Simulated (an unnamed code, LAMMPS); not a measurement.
**hcp Mg, cohesive energy**

Reference value: 1.51 eV/atom (measured, 0 K, copied from a table, unchecked, 0 K, 1 atm; zero-point vibration energy not added; as tabulated in Kittel's textbook).

Task: What do Finnis–Sinclair EAM Mg_mm.eam.fs, LDA, PBE, r²SCAN, HSE06 give, and how far is each from the reference?

Result: 
```csv
level (code),value (eV/atom),cell (Å³/atom),difference (eV/atom)
Finnis–Sinclair EAM Mg_mm.eam.fs (LAMMPS),1.53,22.76,+0.02
LDA (unnamed code),1.77,21.61,+0.26
PBE (unnamed code),1.50,22.95,-0.01
r²SCAN (unnamed code),1.71,22.57,+0.20
HSE06 (unnamed code),1.52,22.88,+0.01
```

Leaving aside Finnis–Sinclair EAM Mg_mm.eam.fs, which can be fitted to such values or carry a doubt: Nearest, and too close to rank with a margin of 0.10 eV/atom picked here for doubts on the reference and the settings, and for temperature and zero-point motion: PBE (-0.01 eV/atom), HSE06 (+0.01 eV/atom). Farther off, and too close to rank between themselves: r²SCAN (+0.20 eV/atom), LDA (+0.26 eV/atom). Within 0.5 eV/atom: LDA, PBE, r²SCAN, HSE06. The least costly first-principles kind among them: DFT without exact exchange (LDA, PBE, r²SCAN).

The measured value isn't corrected to a static lattice, so vibrations enter the comparison.  Each level is taken at its own relaxed cell. Cutoffs and k meshes differ between the levels. The unnamed code's density-functional and Hartree–Fock values are scalar-relativistic unless marked +SOC, with PAW data made under PBE.

Empirical potentials (Finnis–Sinclair EAM Mg_mm.eam.fs) are fitted to chosen data, which need not cover the solid at hand: agreement can be built in, and what lay outside the fit can be far off.

Differences are worked out from the printed values.

The unnamed code is an electronic-structure program.
